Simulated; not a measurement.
## Pulling the pair apart

The pair of H₃O⁺ (SMILES [OH3+], atoms 1–4) and CH₂F₂ (SMILES FCF, atoms 5–9), both closed shells, in one local arrangement (a lower one may exist), relaxed at PBE0-D4/def2-TZVP:

```json
{"atom": "O1", "x (Å)": "0.0561", "y (Å)": "-0.1218", "z (Å)": "-1.8270"}
{"atom": "H2", "x (Å)": "0.3162", "y (Å)": "0.1949", "z (Å)": "-0.8818"}
{"atom": "H3", "x (Å)": "0.1524", "y (Å)": "0.5594", "z (Å)": "-2.5142"}
{"atom": "H4", "x (Å)": "-0.8200", "y (Å)": "-0.5441", "z (Å)": "-1.8553"}
{"atom": "F5", "x (Å)": "-0.9188", "y (Å)": "-0.7550", "z (Å)": "0.9632"}
{"atom": "C6", "x (Å)": "0.0574", "y (Å)": "-0.0299", "z (Å)": "1.5232"}
{"atom": "F7", "x (Å)": "0.7170", "y (Å)": "0.6055", "z (Å)": "0.4421"}
{"atom": "H8", "x (Å)": "-0.3529", "y (Å)": "0.7635", "z (Å)": "2.1452"}
{"atom": "H9", "x (Å)": "0.7926", "y (Å)": "-0.6725", "z (Å)": "2.0045"}
```

CH₂F₂ is shifted rigidly along the line between the mean atom positions of the two fragments (negative: closer). Counterpoise interaction energies in kJ/mol. Program: an electronic-structure code. Basis: def2-TZVPPD. Cores are frozen in the correlated methods. B3LYP uses VWN-RPA correlation.

```tsv
shift (Å)	r2SCAN-D4	PBE0-D4	B3LYP-D4
-0.14	-97.9	-97.0	-94.4
-0.07	-102.3	-101.5	-99.8
0.00	-103.5	-102.9	-101.9
0.07	-102.6	-102.1	-101.6
0.17	-98.9	-98.6	-98.7
0.36	-88.4	-88.3	-89.0
0.72	-66.9	-67.4	-68.1
1.44	-39.3	-40.2	-40.1
```

What does CCSD(T) give at these shifts? (To be estimated.)

By the calculation: -89.7, -95.0, -97.2, -97.1, -94.4, -85.5, -66.1, -40.1 kJ/mol. For zero shift, CCSD(T) at an estimated basis limit (MP2 extrapolated from triple and quadruple zeta, plus CCSD(T) − MP2 in triple zeta) gives -100.9 kJ/mol. These are counterpoise interaction energies, counted from the two frozen fragments.

No T1 diagnostic of these runs exceeds 0.012.

For scale, one of the runs: CCSD(T)/def2-TZVPPD, 242 basis functions, launched by `dft run in.yaml --threads 4 --pin off --events-out ev --progress --plain --max-ram 9574MiB`. The run took 2.1 min on 4 CPU threads of an Arm Neoverse V2 (shared host), with 5.1 GiB of host memory at its peak.
